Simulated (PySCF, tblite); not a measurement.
# C₃H₄O₂: tautomers, NMR shifts, part 2 of 3

tblite 0.8.0 and PySCF 2.14.0. Atoms count from 0. The steps go on from the part before.

## Step 11: Infrared spectrum with GFN2-xTB

Job settings and geometry (Å):

```
{"job": {"kind": "ir", "xc": "GFN2-xTB", "basis": "xTB"}, "charge": 0, "multiplicity": 1}
O      1.697852    -0.670310     0.188148
C      0.483730    -0.100414     0.022027
C     -0.054741     1.067081    -0.336528
O     -1.385637     0.651967    -0.195640
C     -0.903328    -0.645915     0.204116
H      2.386832    -0.029034    -0.019855
H      0.223847     2.053229    -0.644986
H     -1.202947    -0.890869     1.221789
H     -1.218485    -1.423747    -0.489431
```

What it wrote:

```text
mode    cm-1     km/mol
  1     306.4     35.76
  2     348.7    182.97
  3     373.3     24.81
  4     420.7      3.87
  5     700.6     14.92
  6     717.2      6.74
  7     962.9      2.23
  8     963.6     48.62
  9    1017.4     21.71
 10    1046.8     43.89
 11    1064.0      6.22
 12    1122.1     75.71
 13    1170.9    162.09
 14    1215.1    128.74
 15    1328.3     44.86
 16    1426.3      4.45
 17    1758.4    136.58
 18    2995.5     17.61
 19    3003.2     18.38
 20    3169.5     18.11
 21    3531.7     23.24
ZPE 171.320  H(298)-E 186.156  G(298)-E 99.772 kJ/mol  S 289.73 J/(mol K)
```

Which atoms move in the most intense modes:

```csv
cm⁻¹,km/mol,atoms
349,183.0,"H5 41 %, O0 19 %, O3 15 %"
964,48.6,"O3 33 %, H6 25 %, C4 17 %"
1047,43.9,"H6 33 %, C4 18 %, H5 16 %, C2 13 %"
1122,75.7,"C2 26 %, H5 24 %, O0 17 %"
1171,162.1,"H5 23 %, H7 16 %, H8 16 %, H6 15 %"
1215,128.7,"C2 25 %, O3 23 %, H6 13 %, H7 12 %"
1328,44.9,"C1 55 %, H5 20 %, C4 10 %"
1758,136.6,"C1 62 %, C2 31 %"
```

## Step 12: Optimising the geometry at PBE0-D3(BJ)/def2-SVP

This step treats C3H4O2, `OC1=COC1`.

Settings changed since step 11:

```diff
@@ -1,2 +1,2 @@
-{"job": {"kind": "ir", "xc": "GFN2-xTB", "basis": "xTB"}, "charge": 0, "multiplicity": 1}
+{"job": {"xc": "PBE0", "basis": "def2-SVP", "d3": "d3bj", "grid": 1, "kind": "geom"}, "charge": 0, "multiplicity": 1}
 O      1.697852    -0.670310     0.188148
```

What it wrote:

```text
step   0  E = -266.59331702  max force = 0.019696
step   1  E = -266.59432038  max force = 0.004120
step   2  E = -266.59434587  max force = 0.001140
step   3  E = -266.59434276  max force = 0.001003
step   4  E = -266.59435669  max force = 0.000442
optimisation converged
```

Wall time 12 s (1 thread of Arm Neoverse V1, shared host).

Along the way:

```csv
step,energy from step 0 (eV),largest force component (eV/Å)
0,0.0000,1.0128
1,-0.0273,0.2119
2,-0.0280,0.0586
3,-0.0279,0.0516
4,-0.0283,0.0227
```

Distances of close pairs at the start and the end, largest changes first:

```csv
bond,before (Å),after (Å),change (Å)
C2–H6,1.070,1.090,+0.020
O0–C1,1.351,1.339,-0.013
C4–H8,1.089,1.101,+0.012
C4–H7,1.089,1.101,+0.012
C1–C2,1.335,1.343,+0.008
O3–C4,1.441,1.446,+0.005
C2–O3,1.401,1.397,-0.004
C1–C4,1.502,1.499,-0.003
```

The end geometry stands in the next job.

```csv
at the end point,value
point group (found at 0.08 Å tolerance),Cs
"rotational constants (GHz, main isotopes)","14.328, 4.615, 3.572"
dipole moment (D),1.97
```

## Step 13: Harmonic vibrations (C3H4O2, OC1=COC1): PBE0-D3(BJ)/def2-SVP

Job settings and geometry (Å):

```
{"job": {"xc": "PBE0", "basis": "def2-SVP", "d3": "d3bj", "grid": 2, "kind": "hessian"}, "charge": 0, "multiplicity": 1}
O      1.671116    -0.725624     0.198766
C      0.495204    -0.110370     0.024094
C     -0.035618     1.068206    -0.339521
O     -1.373632     0.689984    -0.203689
C     -0.904383    -0.616546     0.200451
H      2.384255    -0.109718    -0.003505
H      0.251419     2.070798    -0.656389
H     -1.219231    -0.855668     1.228202
H     -1.239807    -1.397754    -0.499347
```

What it wrote:

```text
coarse grid: 7912 points
cycle   1  E = -266.4576871091  dE =  9.256e-01  |g| = 6.802e-01  |ddm| = 3.253e+00
cycle   2  E = -266.3621553642  dE =  9.553e-02  |g| = 9.919e-01  |ddm| = 1.528e+00
cycle   3  E = -266.5422270557  dE = -1.801e-01  |g| = 1.153e-01  |ddm| = 9.349e-01
cycle   4  E = -266.5443736532  dE = -2.147e-03  |g| = 5.602e-02  |ddm| = 1.446e-01
cycle   5  E = -266.5449626907  dE = -5.890e-04  |g| = 1.825e-02  |ddm| = 6.708e-02
cycle   6  E = -266.5450411178  dE = -7.843e-05  |g| = 3.992e-03  |ddm| = 2.117e-02
cycle   7  E = -266.5450444989  dE = -3.381e-06  |g| = 1.294e-03  |ddm| = 4.522e-03
final grid: 77528 points
cycle   8  E = -266.5943208938  dE = -8.563e-06  |g| = 1.057e-02  |ddm| = 2.291e-02
cycle   9  E = -266.5942900918  dE =  3.080e-05  |g| = 1.660e-02  |ddm| = 1.971e-02
cycle  10  E = -266.5943425735  dE = -5.248e-05  |g| = 6.453e-04  |ddm| = 1.247e-02
cycle  11  E = -266.5943426631  dE = -8.960e-08  |g| = 2.340e-04  |ddm| = 8.380e-04
cycle  12  E = -266.5943426726  dE = -9.471e-09  |g| = 1.114e-04  |ddm| = 3.034e-04
cycle  13  E = -266.5943426754  dE = -2.835e-09  |g| = 1.508e-05  |ddm| = 1.223e-04
cycle  14  E = -266.5943426754  dE = -4.866e-11  |g| = 5.691e-06  |ddm| = 2.073e-05
converged SCF energy = -266.5943426754

mode    cm-1
  1     265.5
  2     359.1
  3     406.1
  4     434.0
  5     726.1
  6     780.8
  7     945.7
  8    1003.8
  9    1017.9
 10    1070.2
 11    1118.1
 12    1151.0
 13    1237.5
 14    1321.6
 15    1429.1
 16    1467.4
 17    1797.2
 18    3088.5
 19    3161.7
 20    3270.3
 21    3882.3
ZPE 179.043  H(298)-E 193.712  G(298)-E 107.504 kJ/mol  S 289.14 J/(mol K)
```

Run time: 90 s. Hardware: 1 thread of Arm Neoverse V1, shared host; peak memory 1.3 GiB.

Zero-point energy 179.04 kJ/mol (xTB gave 171.32).

## Step 14: Single point (C₃H₄O₂, OC1=COC1): wB97X-D3(BJ)/def2-TZVP

Geometry: PBE0-D3(BJ)/def2-SVP.

Settings changed since step 13:

```diff
@@ -1,2 +1,2 @@
-{"job": {"xc": "PBE0", "basis": "def2-SVP", "d3": "d3bj", "grid": 2, "kind": "hessian"}, "charge": 0, "multiplicity": 1}
+{"job": {"kind": "sp", "xc": "wB97X", "basis": "def2-TZVP", "d3": "d3bj", "grid": 2}, "charge": 0, "multiplicity": 1}
 O      1.671116    -0.725624     0.198766
```

What it wrote:

```text
coarse grid: 7912 points
cycle   1  E = -267.1679323069  dE =  1.139e+00  |g| = 7.396e-01  |ddm| = 2.400e+00
cycle   2  E = -267.1624134473  dE =  5.519e-03  |g| = 8.165e-01  |ddm| = 1.028e+00
cycle   3  E = -267.2707419119  dE = -1.083e-01  |g| = 6.395e-02  |ddm| = 5.205e-01
cycle   4  E = -267.2713746232  dE = -6.327e-04  |g| = 3.329e-02  |ddm| = 7.423e-02
cycle   5  E = -267.2715658031  dE = -1.912e-04  |g| = 1.219e-02  |ddm| = 3.326e-02
cycle   6  E = -267.2715953058  dE = -2.950e-05  |g| = 1.821e-03  |ddm| = 1.322e-02
cycle   7  E = -267.2715962515  dE = -9.457e-07  |g| = 7.233e-04  |ddm| = 3.490e-03
final grid: 77528 points
cycle   8  E = -267.2676911675  dE = -4.089e-05  |g| = 6.125e-03  |ddm| = 3.466e-02
cycle   9  E = -267.2676897285  dE =  1.439e-06  |g| = 6.783e-03  |ddm| = 6.886e-03
cycle  10  E = -267.2676969570  dE = -7.228e-06  |g| = 3.408e-04  |ddm| = 3.808e-03
cycle  11  E = -267.2676969730  dE = -1.599e-08  |g| = 2.577e-04  |ddm| = 5.258e-04
cycle  12  E = -267.2676969864  dE = -1.346e-08  |g| = 4.008e-05  |ddm| = 1.847e-04
cycle  13  E = -267.2676969869  dE = -5.000e-10  |g| = 1.644e-05  |ddm| = 7.513e-05
converged SCF energy = -267.2676969869
```

Run time: 6.3 s. Hardware: 1 thread of Arm Neoverse V1, shared host; peak memory 0.61 GiB.

## Step 15: Single point (C₃H₄O₂, OC1=COC1): wB97X-D3(BJ)/def2-TZVP in acetone

Geometry: PBE0-D3(BJ)/def2-SVP.

Settings changed since step 14:

```diff
@@ -1,2 +1,2 @@
-{"job": {"kind": "sp", "xc": "wB97X", "basis": "def2-TZVP", "d3": "d3bj", "grid": 2}, "charge": 0, "multiplicity": 1}
+{"job": {"kind": "sp", "xc": "wB97X", "basis": "def2-TZVP", "d3": "d3bj", "grid": 2, "solvent": "acetone"}, "charge": 0, "multiplicity": 1}
 O      1.671116    -0.725624     0.198766
```

What it wrote:

```text
final grid: 77528 points
cycle   1  E = -267.2785191143  dE = -1.030e-03  |g| = 2.252e-02  |ddm| = 1.654e-01
cycle   2  E = -267.2785860717  dE = -6.696e-05  |g| = 2.150e-02  |ddm| = 6.320e-02
cycle   3  E = -267.2786620385  dE = -7.597e-05  |g| = 3.531e-03  |ddm| = 1.290e-02
cycle   4  E = -267.2786671196  dE = -5.081e-06  |g| = 1.412e-03  |ddm| = 1.311e-02
cycle   5  E = -267.2786678065  dE = -6.869e-07  |g| = 4.333e-04  |ddm| = 4.699e-03
cycle   6  E = -267.2786678543  dE = -4.784e-08  |g| = 1.455e-04  |ddm| = 8.275e-04
cycle   7  E = -267.2786678618  dE = -7.524e-09  |g| = 5.774e-05  |ddm| = 2.573e-04
converged SCF energy = -267.2786678618
```

Wall time 5.8 s (1 thread of Arm Neoverse V1, shared host); peak memory 0.67 GiB.

## Step 16: Single point (C3H4O2, OC1=COC1): wB97X-D3(BJ)/def2-TZVP in chloroform

Geometry: PBE0-D3(BJ)/def2-SVP.

Settings changed since step 15:

```diff
@@ -1,2 +1,2 @@
-{"job": {"kind": "sp", "xc": "wB97X", "basis": "def2-TZVP", "d3": "d3bj", "grid": 2, "solvent": "acetone"}, "charge": 0, "multiplicity": 1}
+{"job": {"kind": "sp", "xc": "wB97X", "basis": "def2-TZVP", "d3": "d3bj", "grid": 2, "solvent": "chloroform"}, "charge": 0, "multiplicity": 1}
 O      1.671116    -0.725624     0.198766
```

What it wrote:

```text
final grid: 77528 points
cycle   1  E = -267.2758227159  dE = -5.916e-04  |g| = 1.757e-02  |ddm| = 1.271e-01
cycle   2  E = -267.2758549650  dE = -3.225e-05  |g| = 1.734e-02  |ddm| = 4.603e-02
cycle   3  E = -267.2759040866  dE = -4.912e-05  |g| = 2.545e-03  |ddm| = 1.019e-02
cycle   4  E = -267.2759065657  dE = -2.479e-06  |g| = 1.066e-03  |ddm| = 8.572e-03
cycle   5  E = -267.2759069563  dE = -3.906e-07  |g| = 3.503e-04  |ddm| = 3.420e-03
cycle   6  E = -267.2759069867  dE = -3.049e-08  |g| = 1.135e-04  |ddm| = 6.326e-04
cycle   7  E = -267.2759069911  dE = -4.379e-09  |g| = 4.243e-05  |ddm| = 1.890e-04
converged SCF energy = -267.2759069911
```

It took 6.2 s on 1 thread of Arm Neoverse V1, shared host; peak memory 0.67 GiB.

## Step 17: Single point (C3H4O2, OC1=COC1): wB97X-D3(BJ)/def2-TZVP in water

Geometry: PBE0-D3(BJ)/def2-SVP.

Settings changed since step 16:

```diff
@@ -1,2 +1,2 @@
-{"job": {"kind": "sp", "xc": "wB97X", "basis": "def2-TZVP", "d3": "d3bj", "grid": 2, "solvent": "chloroform"}, "charge": 0, "multiplicity": 1}
+{"job": {"kind": "sp", "xc": "wB97X", "basis": "def2-TZVP", "d3": "d3bj", "grid": 2, "solvent": "water"}, "charge": 0, "multiplicity": 1}
 O      1.671116    -0.725624     0.198766
```

What it wrote:

```text
final grid: 77528 points
cycle   1  E = -267.2791914526  dE = -1.157e-03  |g| = 2.371e-02  |ddm| = 1.747e-01
cycle   2  E = -267.2792697009  dE = -7.825e-05  |g| = 2.245e-02  |ddm| = 6.768e-02
cycle   3  E = -267.2793527284  dE = -8.303e-05  |g| = 3.797e-03  |ddm| = 1.357e-02
cycle   4  E = -267.2793586826  dE = -5.954e-06  |g| = 1.498e-03  |ddm| = 1.442e-02
cycle   5  E = -267.2793594556  dE = -7.730e-07  |g| = 4.526e-04  |ddm| = 5.030e-03
cycle   6  E = -267.2793595081  dE = -5.256e-08  |g| = 1.532e-04  |ddm| = 8.786e-04
cycle   7  E = -267.2793595166  dE = -8.439e-09  |g| = 6.166e-05  |ddm| = 2.758e-04
converged SCF energy = -267.2793595166
```

It took 5.9 s on 1 thread of Arm Neoverse V1, shared host; peak memory 0.67 GiB.

## Step 18: Tautomers: wB97X-D3(BJ)/def2-TZVP

This step combines the energies above: geometries from PBE0-D3(BJ)/def2-SVP, zero-point and thermal terms from PBE0-D3(BJ)/def2-SVP.

Job settings and geometry (Å):

```
{"job": {"kind": "ta", "tautomers": ["OC1=COC1"], "geom": {"xc": "PBE0", "basis": "def2-SVP", "d3": "d3bj", "grid": 1}, "hess": 1, "level": {"xc": "wB97X", "basis": "def2-TZVP", "d3": "d3bj", "solvents": ["acetone", "chloroform", "water"]}}, "charge": 0, "multiplicity": 1}
O     -0.622204     1.365281     1.384288
C     -0.258364     0.571543     0.575962
C      0.993961     0.332815    -0.259016
O      0.374739    -0.811878    -0.840209
C     -0.833339    -0.668698    -0.097686
H      1.904378     0.097179     0.322069
H      1.228405     1.128818    -0.989244
H     -1.038714    -1.515854     0.582147
H     -1.722907    -0.488833    -0.728633
```

Output (the driver's rows laid out field by field):

```text
tautomers, wB97X-D3(BJ)/def2-TZVP // PBE0-D3(BJ)/def2-SVP

row 1
  formula                 C3H4O2
  charge                  0
  multiplicity            1
  smiles                  O=C1COC1
  kept                    yes
  pieces                  1
  point_group             C2v
  electronic              0.0
  enthalpy                0.0
  free_energy             0.0
  solution                acetone 0.0, chloroform 0.0, water 0.0
  share_gas               1.0
  share_solution          acetone 1.0, chloroform 1.0, water 1.0

row 2
  formula                 C3H4O2
  charge                  0
  multiplicity            1
  smiles                  OC1=COC1
  kept                    yes
  pieces                  1
  point_group             Cs
  electronic              96.61
  enthalpy                97.98
  free_energy             95.98
  solution                acetone 91.39, chloroform 92.77, water 91.02
  share_gas               1.531e-17
  share_solution          acetone 9.754e-17, chloroform 5.59e-17, water 1.132e-16
```

Run time: 4.4 min. Hardware: 1 thread of Arm Neoverse V1, shared host; peak memory 0.67 GiB.

Energies above the first form (kJ/mol, gas phase, 298 K for the thermal columns):

```csv
no.,tautomer,electronic,enthalpy,free energy
form 0,O=C1COC1,0.0,0.0,0.0
form 1,OC1=COC1,96.6,98.0,96.0
```

Free energies in a continuum (kJ/mol, same sign): acetone: form 0 0.0, form 1 91.4; chloroform: form 0 0.0, form 1 92.8; water: form 0 0.0, form 1 91.0.

Shares at 298 K in the gas phase: 0: 100 %, 1: 0 %.

## Step 19: NMR shifts: GIAO PBE0/pcSseg-1

Job settings and geometry (Å):

```
{"job": {"kind": "nmr", "xc": "PBE0", "basis": "pcSseg-1", "pop": false}, "charge": 0, "multiplicity": 1}
O     -0.622204     1.365281     1.384288
C     -0.258364     0.571543     0.575962
C      0.993961     0.332815    -0.259016
O      0.374739    -0.811878    -0.840209
C     -0.833339    -0.668698    -0.097686
H      1.904378     0.097179     0.322069
H      1.228405     1.128818    -0.989244
H     -1.038714    -1.515854     0.582147
H     -1.722907    -0.488833    -0.728633
```

Method: GIAO PBE0/pcSseg-1 NMR shielding, non-relativistic, gas phase.

What it wrote:

```text
coarse grid: 7912 points
cycle   1  E = -266.5957045203  dE =  8.935e-01  |g| = 8.823e-01  |ddm| = 2.668e+00
cycle   2  E = -266.1426479504  dE =  4.531e-01  |g| = 1.786e+00  |ddm| = 2.023e+00
cycle   3  E = -266.7361532047  dE = -5.935e-01  |g| = 1.714e-01  |ddm| = 1.497e+00
cycle   4  E = -266.7405238440  dE = -4.371e-03  |g| = 9.736e-02  |ddm| = 1.929e-01
cycle   5  E = -266.7421245237  dE = -1.601e-03  |g| = 1.516e-02  |ddm| = 6.774e-02
cycle   6  E = -266.7421723127  dE = -4.779e-05  |g| = 4.920e-03  |ddm| = 1.299e-02
cycle   7  E = -266.7421767957  dE = -4.483e-06  |g| = 8.679e-04  |ddm| = 3.857e-03
final grid: 77528 points
cycle   8  E = -266.7940316405  dE =  5.674e-06  |g| = 1.488e-02  |ddm| = 1.730e-02
cycle   9  E = -266.7939269976  dE =  1.046e-04  |g| = 2.825e-02  |ddm| = 2.517e-02
cycle  10  E = -266.7940703305  dE = -1.433e-04  |g| = 2.457e-03  |ddm| = 1.789e-02
cycle  11  E = -266.7940713826  dE = -1.052e-06  |g| = 2.679e-04  |ddm| = 1.618e-03
cycle  12  E = -266.7940713946  dE = -1.200e-08  |g| = 1.064e-04  |ddm| = 2.838e-04
cycle  13  E = -266.7940713971  dE = -2.501e-09  |g| = 1.114e-05  |ddm| = 9.225e-05
cycle  14  E = -266.7940713971  dE = -3.172e-11  |g| = 4.726e-06  |ddm| = 1.422e-05
converged SCF energy = -266.7940713971

GIAO shielding tensors (ppm)
atom      isotropic    diamagn.    paramagn.     s11        s22        s33       span
  0 O     -322.292     397.979    -720.270   -869.186   -403.472    305.783   1174.969
  1 C      -23.360     249.083    -272.444   -109.016    -46.753     85.688    194.705
  2 C       90.183     251.363    -161.180     38.231     90.381    141.937    103.705
  3 O      343.361     395.263     -51.901    301.801    339.675    388.609     86.808
  4 C       90.190     251.352    -161.162     38.255     90.393    141.924    103.669
  5 H       25.960      28.686      -2.726     22.883     24.566     30.431      7.549
  6 H       25.965      28.679      -2.713     22.880     24.575     30.441      7.562
  7 H       25.961      28.693      -2.732     22.883     24.566     30.433      7.551
  8 H       25.966      28.685      -2.719     22.880     24.575     30.442      7.562
```

Wall time 5.1 s (1 thread of Arm Neoverse V1, shared host).

Shifts follow as δ = σ(reference) − σ, with reference shieldings (ppm) from runs at the same level and on the same kind of geometry: 1H TMS 31.27, 13C TMS 184.4, 17O H2O 334.6. The references are single molecules in the gas phase, so shifts against H2O, NH3, PH3, H3PO4 or CFCl3 are not on the usual liquid scales and can be off by tens of ppm. Atoms listed in one row are averaged.

```csv
atoms,environment,σ (ppm),δ (ppm),δ scaled to CDCl3
C1,ketone carbonyl carbon,-23.4,207.8,201.2
"C2, C4","sp3 CH2 bonded to O, α to a carbonyl",90.2,94.2,91.0
"H5, H6, H7, H8","hydrogen on an sp3 CH2 bonded to O, α to a carbonyl",25.96,5.30,5.24
O0,ketone oxygen,-322.3,656.9,–
O3,ether oxygen,343.4,-8.8,–
```

The scaled column applies a straight-line fit of computed shieldings to shifts measured in CDCl3 (root-mean-square error 0.21 ppm for H, 2.0 ppm for C).

Ring of atoms C1, C2, O3, C4: NICS(0) 7.0, NICS(1) 0.7, NICS(1)zz 0.2 ppm (means of both faces).

(Part 2 of 3 ends here.)
